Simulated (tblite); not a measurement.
Compound: spirohexane, C₆H₁₀.
Atom-mapped SMILES: `[CH2:1]1[CH2:2][C:3]2([CH2:4]1)[CH2:5][CH2:6]2` (hydrogens: H7, H8 on C1; H9, H10 on C2; H11, H12 on C4; H13, H14 on C5; H15, H16 on C6)

Computed with GFN2-xTB (tblite), gas phase: Langevin dynamics at 300 K from the optimised GFN2-xTB geometry, time step 0.5 fs, friction 0.01 fs⁻¹, 2000 steps.

The start geometry, which sets the zero of energy:
```
atom  x, y, z in Å
C1      1.812   -0.220    0.017
C2      0.662   -0.600    0.969
C3     -0.316    0.039   -0.003
C4      0.806    0.429   -0.952
C5     -1.671   -0.467   -0.376
C6     -1.524    0.848    0.339
H7      2.347   -1.070   -0.399
H8      2.533    0.474    0.443
H9      0.704   -0.119    1.945
H10     0.524   -1.671    1.111
H11     0.931    1.504   -1.083
H12     0.751   -0.040   -1.934
H13    -1.955   -0.452   -1.418
H14    -2.074   -1.304    0.175
H15    -1.709    1.754   -0.219
H16    -1.829    0.902    1.374
```

Task: These frames come from the run, each turned onto the start geometry. Order them by potential energy, lowest first.
A.
```
atom  x, y, z in Å
C1      1.761   -0.047    0.091
C2      0.595   -0.792    0.808
C3     -0.343   -0.052   -0.078
C4      0.803    0.176   -1.051
C5     -1.748   -0.308   -0.301
C6     -1.432    0.927    0.442
H7      2.730   -0.442   -0.049
H8      2.043    0.888    0.630
H9      0.478   -0.513    1.895
H10     0.764   -1.925    0.661
H11     0.703    1.182   -1.546
H12     0.971   -0.553   -1.801
H13    -2.084   -0.230   -1.302
H14    -2.289   -1.081    0.215
H15    -1.376    1.826   -0.127
H16    -1.583    0.952    1.500
```
B.
```
atom  x, y, z in Å
C1      1.786   -0.354   -0.076
C2      0.684   -0.524    0.972
C3     -0.274    0.158   -0.032
C4      0.854    0.509   -0.963
C5     -1.593   -0.559   -0.375
C6     -1.583    0.776    0.334
H7      2.018   -1.319   -0.469
H8      2.646    0.147    0.409
H9      0.749    0.104    1.923
H10     0.489   -1.515    1.330
H11     1.072    1.597   -0.933
H12     0.693    0.361   -2.003
H13    -1.871   -0.500   -1.409
H14    -1.821   -1.385    0.230
H15    -1.854    1.664   -0.298
H16    -2.003    0.850    1.347
```
C.
```
atom  x, y, z in Å
C1      1.817   -0.183    0.005
C2      0.651   -0.613    1.009
C3     -0.305    0.026    0.013
C4      0.791    0.409   -0.976
C5     -1.696   -0.435   -0.428
C6     -1.493    0.821    0.370
H7      2.394   -1.037   -0.367
H8      2.596    0.441    0.418
H9      0.701   -0.025    1.914
H10     0.528   -1.687    1.241
H11     0.798    1.471   -1.031
H12     0.784   -0.096   -1.996
H13    -2.043   -0.309   -1.452
H14    -2.073   -1.285    0.107
H15    -1.664    1.708   -0.228
H16    -1.796    0.803    1.390
```
D.
```
atom  x, y, z in Å
C1      1.790   -0.274   -0.011
C2      0.659   -0.527    1.002
C3     -0.324    0.084    0.023
C4      0.812    0.499   -0.903
C5     -1.630   -0.494   -0.376
C6     -1.572    0.817    0.326
H7      2.174   -1.227   -0.436
H8      2.569    0.390    0.344
H9      0.735   -0.054    1.898
H10     0.498   -1.596    1.163
H11     1.093    1.513   -0.951
H12     0.678    0.145   -1.962
H13    -1.889   -0.553   -1.431
H14    -1.933   -1.370    0.187
H15    -1.747    1.732   -0.252
H16    -1.921    0.922    1.367
```
E.
```
atom  x, y, z in Å
C1      1.853   -0.053    0.112
C2      0.679   -0.602    0.959
C3     -0.287   -0.025   -0.077
C4      0.853    0.309   -1.046
C5     -1.748   -0.329   -0.389
C6     -1.459    0.806    0.408
H7      2.495   -0.846   -0.289
H8      2.355    0.720    0.571
H9      0.486   -0.244    2.006
H10     0.678   -1.707    0.949
H11     0.852    1.327   -1.446
H12     0.845   -0.463   -1.809
H13    -2.213   -0.171   -1.412
H14    -2.196   -1.249    0.038
H15    -1.584    1.787   -0.076
H16    -1.618    0.749    1.489
```

Result: D (0.269 eV), C (0.372 eV), B (0.515 eV), E (0.621 eV), A (0.753 eV).

In the order of the answer:

```json
{"t (fs)": "25", "E above start (eV)": "0.269", "largest force (eV/Å)": "3.00", "rms force component (eV/Å)": "0.778", "rms distance from start (Å)": "0.126", "rms bond change (Å)": "0.024", "bond most changed (Å)": "C2–H9 -0.074"}
{"t (fs)": "900", "E above start (eV)": "0.372", "largest force (eV/Å)": "1.79", "rms force component (eV/Å)": "0.589", "rms distance from start (Å)": "0.090", "rms bond change (Å)": "0.023", "bond most changed (Å)": "C1–C2 +0.058"}
{"t (fs)": "750", "E above start (eV)": "0.515", "largest force (eV/Å)": "2.63", "rms force component (eV/Å)": "0.837", "rms distance from start (Å)": "0.234", "rms bond change (Å)": "0.026", "bond most changed (Å)": "C2–H9 +0.052"}
{"t (fs)": "200", "E above start (eV)": "0.621", "largest force (eV/Å)": "3.93", "rms force component (eV/Å)": "0.996", "rms distance from start (Å)": "0.262", "rms bond change (Å)": "0.034", "bond most changed (Å)": "C5–C6 -0.087"}
{"t (fs)": "575", "E above start (eV)": "0.753", "largest force (eV/Å)": "2.69", "rms force component (eV/Å)": "0.923", "rms distance from start (Å)": "0.431", "rms bond change (Å)": "0.034", "bond most changed (Å)": "C2–H10 +0.066"}
```

The cost below is that of the whole dynamics run. The run took 15 s of wall time on an Arm Neoverse N1 with one thread (shared host), and the process peaked at 0.18 GiB of memory.
